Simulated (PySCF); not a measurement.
**BH4P− (SMILES [BH2-]P) at RPA/STO-6G**

Aim: the vertical ionisation energy of BH4P− at RPA/STO-6G, from 2 runs. 

Program for the calculation: PySCF 2.14.0.

## 1. Starting point

The species is BH4P− (6 atoms), typed as a doublet with charge -1. As SMILES, `[BH2-]P`. The shape comes from GFN2-xTB, which is rough for such elements, and wasn't checked as a minimum.

Bond lengths: B1–P2 1.844 Å, B1–H3 1.195 Å, B1–H4 1.190 Å, P2–H5 1.440 Å, P2–H6 1.441 Å. Angles: B1–P2–H5 104.9°, B1–P2–H6 105.2°, P2–B1–H3 122.3°, P2–B1–H4 117.6°, H5–P2–H6 84.4°, H3–B1–H4 120.1°.

## 2. The energy at RPA/STO-6G

Input file calc.py:

```python
from pyscf import gto
from pyscf.gw.urpa import URPA

mol = gto.M(
    atom='''
B      0.058330    -0.904490    -0.063420
P      0.594500     0.859390    -0.069700
H     -1.074820    -1.226640     0.137320
H      0.887520    -1.733390    -0.266300
H     -0.421990     1.553630    -0.816460
H     -0.043540     1.451500     1.078550
''',
    charge=-1,
    basis='sto-6g',
    max_memory=1860,
    spin=1,
    verbose=4,
)

hf = mol.UHF()
hf.conv_tol = 1e-10
hf.kernel()
if not hf.converged:
    hf = hf.newton().run(hf.mo_coeff, hf.mo_occ)

rpa = URPA(hf, frozen=6)
rpa.kernel()
e_exx = hf.e_tot
e_tot = e_exx + rpa.e_corr
print('Final energy', e_tot)
```

Run with:

```bash
$ OMP_NUM_THREADS=1 python calc.py
```

Standard output:

```text
PySCF version 2.14.0

[INPUT] num. atoms = 6
[INPUT] num. electrons = 25
[INPUT] charge = -1
[INPUT] spin (= nelec alpha-beta = 2S) = 1
[INPUT] symmetry False subgroup None
[INPUT] Mole.unit = angstrom
[INPUT] Symbol           X                Y                Z      unit          X                Y                Z       unit  Magmom
[INPUT]  1 B      0.058330000000  -0.904490000000  -0.063420000000 AA    0.110227724846  -1.709238382408  -0.119846430820 Bohr   0.0
[INPUT]  2 P      0.594500000000   0.859390000000  -0.069700000000 AA    1.123442181054   1.624011734190  -0.131713910882 Bohr   0.0
[INPUT]  3 H     -1.074820000000  -1.226640000000   0.137320000000 AA   -2.031115433205  -2.318013653436   0.259497191425 Bohr   0.0
[INPUT]  4 H      0.887520000000  -1.733390000000  -0.266300000000 AA    1.677169730074  -3.275632367060  -0.503234066972 Bohr   0.0
[INPUT]  5 H     -0.421990000000   1.553630000000  -0.816460000000 AA   -0.797445527305   2.935935198908  -1.542885791662 Bohr   0.0
[INPUT]  6 H     -0.043540000000   1.451500000000   1.078550000000 AA   -0.082278675464   2.742937469806   2.038164111650 Bohr   0.0

nuclear repulsion = 46.1808073952251
number of shells = 12
number of NR pGTOs = 108
number of NR cGTOs = 18
basis = sto-6g
ecp = {}

******** <class 'pyscf.scf.uhf.UHF'> ********
method = UHF
initial guess = minao
damping factor = 0
level_shift factor = 0
DIIS = <class 'pyscf.scf.diis.CDIIS'>
diis_start_cycle = 1
diis_space = 8
diis_damp = 0
SCF conv_tol = 1e-10
SCF conv_tol_grad = None
SCF max_cycles = 50
direct_scf = True
direct_scf_tol = 1e-13
number electrons alpha = 13  beta = 12
Set gradient conv threshold to 1e-05
init E= -366.153936840879
[... the frontier-level lines of each cycle are left out ...]

cycle= 1 E= -366.235417232446  delta_E= -0.0815  |g|= 0.205  |ddm|=    2
cycle= 2 E= -366.278327790533  delta_E= -0.0429  |g|= 0.0486  |ddm|= 0.393
cycle= 3 E= -366.282110005628  delta_E= -0.00378  |g|= 0.0217  |ddm|= 0.127
cycle= 4 E= -366.283089556756  delta_E= -0.00098  |g|= 0.00754  |ddm|= 0.0807
cycle= 5 E= -366.283208382707  delta_E= -0.000119  |g|= 0.00209  |ddm|= 0.0301
cycle= 6 E= -366.283216573979  delta_E= -8.19e-06  |g|= 0.000672  |ddm|= 0.00724
cycle= 7 E= -366.283217539622  delta_E= -9.66e-07  |g|= 0.000115  |ddm|= 0.00278
cycle= 8 E= -366.283217567316  delta_E= -2.77e-08  |g|= 4.33e-05  |ddm|= 0.000462
cycle= 9 E= -366.283217572482  delta_E= -5.17e-09  |g|= 1.68e-05  |ddm|= 0.000189
cycle= 10 E= -366.283217573418  delta_E= -9.36e-10  |g|= 6.58e-06  |ddm|= 8.87e-05
cycle= 11 E= -366.28321757356  delta_E= -1.42e-10  |g|= 1.96e-06  |ddm|= 3.94e-05
cycle= 12 E= -366.283217573569  delta_E= -9.89e-12  |g|= 3.57e-07  |ddm|= 1.08e-05
Extra cycle  E= -366.283217573569  delta_E= -5.68e-14  |g|= 1.86e-07  |ddm|= 8.6e-07
converged SCF energy = -366.283217573569  <S^2> = 0.76711741  2S+1 = 2.0170448
ETB for P: l = 0, exps = 0.2549622924 * 2^n , n = 0..15
ETB for P: l = 1, exps = 0.2549622924 * 2^n , n = 0..13
ETB for P: l = 2, exps = 0.2549622924 * 2^n , n = 0..11
ETB for B: l = 0, exps = 0.2185605 * 2^n , n = 0..12
ETB for B: l = 1, exps = 0.2185605 * 2^n , n = 0..9
ETB for B: l = 2, exps = 0.2185605 * 2^n , n = 0..7
ETB for H: l = 0, exps = 0.200224856 * 2^n , n = 0..8

WARN: Even tempered Gaussians are generated as DF auxbasis for  P B H

******** <class 'pyscf.gw.urpa.URPA'> ********
nocc = (np.int64(7), np.int64(6)), nmo = (12, 12)
frozen orbitals 6
mem_avail = 1733.36  mem_blk = 0.00  auxlen = 237

******** <class 'pyscf.df.df.DF'> ********
auxbasis = auxmol.basis = {'P': [[0, [np.float64(8354.6043973632), 1]], [0, [np.float64(4177.3021986816), 1]], [0, [np.float64(2088.6510993408), 1]], [0, [np.float64(1044.3255496704), 1]], [0, [np.float64(522.1627748352), 1]], [0, [np.float64(261.0813874176), 1]], [0, [np.float64(130.5406937088), 1]], [0, [np.float64(65.2703468544), 1]], [0, [np.float64(32.6351734272), 1]], [0, [np.float64(16.3175867136), 1]], [0, [np.float64(8.1587933568), 1]], [0, [np.float64(4.0793966784), 1]], [0, [np.float64(2.0396983392), 1]], [0, [np.float64(1.0198491696), 1]], [0, [np.float64(0.5099245848), 1]], [0, [np.float64(0.2549622924), 1]], [1, [np.float64(2088.6510993408), 1]], [1, [np.float64(1044.3255496704), 1]], [1, [np.float64(522.1627748352), 1]], [1, [np.float64(261.0813874176), 1]], [1, [np.float64(130.5406937088), 1]], [1, [np.float64(65.2703468544), 1]], [1, [np.float64(32.6351734272), 1]], [1, [np.float64(16.3175867136), 1]], [1, [np.float64(8.1587933568), 1]], [1, [np.float64(4.0793966784), 1]], [1, [np.float64(2.0396983392), 1]], [1, [np.float64(1.0198491696), 1]], [1, [np.float64(0.5099245848), 1]], [1, [np.float64(0.2549622924), 1]], [2, [np.float64(522.1627748352), 1]], [2, [np.float64(261.0813874176), 1]], [2, [np.float64(130.5406937088), 1]], [2, [np.float64(65.2703468544), 1]], [2, [np.float64(32.6351734272), 1]], [2, [np.float64(16.3175867136), 1]], [2, [np.float64(8.1587933568), 1]], [2, [np.float64(4.0793966784), 1]], [2, [np.float64(2.0396983392), 1]], [2, [np.float64(1.0198491696), 1]], [2, [np.float64(0.5099245848), 1]], [2, [np.float64(0.2549622924), 1]]], 'B': [[0, [np.float64(895.223808), 1]], [0, [np.float64(447.611904), 1]], [0, [np.float64(223.805952), 1]], [0, [np.float64(111.902976), 1]], [0, [np.float64(55.951488), 1]], [0, [np.float64(27.975744), 1]], [0, [np.float64(13.987872), 1]], [0, [np.float64(6.993936), 1]], [0, [np.float64(3.496968), 1]], [0, [np.float64(1.748484), 1]], [0, [np.float64(0.874242), 1]], [0, [np.float64(0.437121), 1]], [0, [np.float64(0.2185605), 1]], [1, [np.float64(111.902976), 1]], [1, [np.float64(55.951488), 1]], [1, [np.float64(27.975744), 1]], [1, [np.float64(13.987872), 1]], [1, [np.float64(6.993936), 1]], [1, [np.float64(3.496968), 1]], [1, [np.float64(1.748484), 1]], [1, [np.float64(0.874242), 1]], [1, [np.float64(0.437121), 1]], [1, [np.float64(0.2185605), 1]], [2, [np.float64(27.975744), 1]], [2, [np.float64(13.987872), 1]], [2, [np.float64(6.993936), 1]], [2, [np.float64(3.496968), 1]], [2, [np.float64(1.748484), 1]], [2, [np.float64(0.874242), 1]], [2, [np.float64(0.437121), 1]], [2, [np.float64(0.2185605), 1]]], 'H': [[0, [np.float64(51.257563136), 1]], [0, [np.float64(25.628781568), 1]], [0, [np.float64(12.814390784), 1]], [0, [np.float64(6.407195392), 1]], [0, [np.float64(3.203597696), 1]], [0, [np.float64(1.601798848), 1]], [0, [np.float64(0.800899424), 1]], [0, [np.float64(0.400449712), 1]], [0, [np.float64(0.200224856), 1]]]}
Lowest orbital energy difference: ( 6.0269e-01,  6.2021e-01)
E(URPA) = -366.38032727935  E_corr = -0.0982254421031531  E_hf = -366.282101837247
Final energy -366.38144301567263
```

It took 1.4 s on 1 thread of AMD EPYC 7R43 (Zen 3), shared host; peak memory 0.12 GiB.

## 3. Singlet neutral BH4P

Input file run.py:

```python
from pyscf import gto, scf
from pyscf.gw.rpa import RPA

system = gto.Mole()
system.atom = '''
B    0.058330  -0.904490  -0.063420
P    0.594500   0.859390  -0.069700
H   -1.074820  -1.226640   0.137320
H    0.887520  -1.733390  -0.266300
H   -0.421990   1.553630  -0.816460
H   -0.043540   1.451500   1.078550
'''
system.verbose = 3
system.max_memory = 1860
system.basis = 'sto-6g'
system.build()

mf = scf.RHF(system)
mf.conv_tol = 1e-10
mf.kernel()
if not mf.converged:
    mf = mf.newton().run(mf.mo_coeff, mf.mo_occ)

rpa = RPA(mf, frozen=6)
rpa.kernel()
e_exx = mf.e_tot
e_final = e_exx + rpa.e_corr
print('E = %.10f Eh' % e_final)
```

Run with:

```bash
$ OMP_NUM_THREADS=1 python run.py
```

Standard output:

```text
converged SCF energy = -366.440768850382

WARN: Even tempered Gaussians are generated as DF auxbasis for  B H P

E(RPA) = -366.547135954777  E_corr = -0.105989392626076  E_hf = -366.441146562151
E = -366.5467582430 Eh
```

It took 1.2 s on 1 thread of AMD EPYC 7R43 (Zen 3), shared host; peak memory 0.12 GiB.

## 4. Outcome

At RPA/STO-6G, 6 core orbitals frozen:

```
                                                                 quantity          value
                                              doublet BH4P−: total energy  -366.38144 Eh
doublet BH4P−: HOMO energy (Hartree–Fock orbitals) (highest over α and β)        3.02 eV
 doublet BH4P−: LUMO energy (Hartree–Fock orbitals) (lowest over α and β)       17.01 eV
                          doublet BH4P−: RPA correlation energy (valence)      -98.2 mEh
                                                      doublet BH4P−: ⟨S²⟩          0.767
                                       singlet neutral BH4P: total energy  -366.54676 Eh
               singlet neutral BH4P: dipole moment (Hartree–Fock density)         0.75 D
                singlet neutral BH4P: HOMO energy (Hartree–Fock orbitals)       -7.01 eV
                singlet neutral BH4P: LUMO energy (Hartree–Fock orbitals)        5.57 eV
              singlet neutral BH4P: HOMO–LUMO gap (Hartree–Fock orbitals)       12.58 eV
                   singlet neutral BH4P: RPA correlation energy (valence)     -106.0 mEh
                      vertical ionisation energy (to the singlet neutral)      -4.498 eV
```

The species is unbound against losing an electron at this level, by 4.50 eV (−104 kcal/mol); missing correlation or diffuse functions can give that sign where the real anion is bound. The HOMO of this anion lies above zero, so its frontier levels hang on the basis. The HOMO (doublet BH4P−) lies at positive energy, 3.02 eV: the electron is unbound at this level or held by a compact basis; values depend on the basis. Mulliken charges (singlet neutral BH4P) of the mean-field density run from -0.11 on H5 to +0.27 on P2.
